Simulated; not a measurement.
Chalcopyrite AgInS₂ was calculated with PBE (PAW).

The run printed, among other lines:

```
Relaxation: its limit of steps is 80 (relax.max_steps)
Crystal: 8 atoms, lattice volume = 205.994 Å³
Basis set: ecut = 520 eV, 5541 PW (Γ), exchange–correlation on 108×108×108 points (8 copies of the dense FFT grid, shifted against one another)
Symmetry: 8 space group operations
Space group: I-42d (ITA 122), of the structure as read, at distance tolerance 5.9e-5 Å
k-points: 59 of 512 (time reversal used)
Functional: x = pbe(κ = 0.804, μ = 0.2195149727645171), c = pbe(β = 0.06672455060314922)
SCF iter   1: F=—  HF=-29988.560597 eV  |F-HF|=—  |Δ(HF+E_count)|=         —  Δρ=6.03e-4  dr2=3.94e-4
SCF iter   2: F=—  HF=-29988.563146 eV  |F-HF|=—  |Δ(HF+E_count)|=   2.55e-3  Δρ=3.42e-4  dr2=8.69e-5
  ...
SCF 1 converged in 6 iterations: F = -29988.563347 eV  dr2 = 4.55e-8
Crystal: 8 atoms, lattice volume = 205.994 Å³
Initial density: handed on by an earlier stage of this run
SCF 2 converged in 5 iterations: F = -29988.564165 eV  dr2 = 2.54e-8
Crystal: 8 atoms, lattice volume = 205.994 Å³
SCF iter   5: F=—  HF=-29988.564164 eV  |F-HF|=—  |Δ(HF+E_count)|=  1.42e-10  Δρ=1.59e-7  dr2=5.58e-11
SCF iter   6: F=-29988.564164 eV  HF=-29988.564164 eV  |F-HF|=7.28e-12  |Δ(HF+E_count)|=  3.64e-11  Δρ=3.91e-8  dr2=4.62e-12
SCF 3 converged in 6 iterations: F = -29988.564164 eV  dr2 = 4.62e-12
SCF converged after 6 iterations
Free energy (F): -29988.564164 eV
Internal energy: -29988.564164 eV  (E = F + TS)
E sigma→0 (E₀):  -29988.564164 eV
--- Forces (eV/Å), atoms counted from 1 ---
  atom   1  Ag     0.00000000     0.00000000    -0.00000000
  atom   2  Ag     0.00000000    -0.00000000    -0.00000000
  atom   3  S      0.00128252     0.00000000     0.00000000
  atom   4  S     -0.00000000    -0.00128252     0.00000000
  atom   5  S     -0.00128252    -0.00000000     0.00000000
  atom   6  S     -0.00000000     0.00128252     0.00000000
  atom   7  In     0.00000000    -0.00000000    -0.00000000
  atom   8  In     0.00000000     0.00000000    -0.00000000
--- Stress (GPa, compression-positive) ---
       -0.970303       0.000000      -0.000000
       -0.000000      -0.970303       0.000000
       -0.000000       0.000000      -0.995546
  P = ⅓ Tr σ = -0.9787 GPa (-9.787 kbar)
```

Q: Write an input file that could have produced this run (the log leaves some choices open).

A: Several could match; the one computed here: 
Input:
```yaml
crystal:
  lattice:
    - [-2.9818816229, 2.9818816229, 5.791796502]
    - [2.9818816229, -2.9818816229, 5.791796502]
    - [2.9818816229, 2.9818816229, -5.791796502]
  atoms:
    - { symbol: Ag, position: [0.0, 0.0, 0.0] }
    - { symbol: Ag, position: [0.75, 0.25, 0.5] }
    - { symbol: S, position: [0.375, 0.3842244246, 0.5092244246] }
    - { symbol: S, position: [0.6157755754, 0.125, 0.9907755754] }
    - { symbol: S, position: [0.875, 0.8657755754, 0.4907755754] }
    - { symbol: S, position: [0.1342244246, 0.625, 0.0092244246] }
    - { symbol: In, position: [0.5, 0.5, 0.0] }
    - { symbol: In, position: [0.25, 0.75, 0.5] }
basis:
  ecutwfc: 520
  ecutrho_ratio: 4
  xc_grid: 2
kpoints:
  mp_grid: { grid: [8, 8, 8] }
hamiltonian:
  xc: pbe
  dispersion: none
  pseudopotentials: { kind: paw }
scf:
  occupations: { method: fermi_dirac, width: 0.01 }
output:
  forces: true
  stress: true
  eigenvalues: false
relax:
  f_tol: 0.004
  escape_saddle: false
  max_steps: 80
  cell: { stress_tol: 0.02, fix: [volume] }
```

The cell is one volume of an energy–volume scan, off the minimum.

Note: the relaxation could not lower the start's symmetry, so the cell can be a saddle point above a distorted one. Note: the volume lies 8 % above that of the published cell.

The program is a quantum-chemistry and plane-wave code.
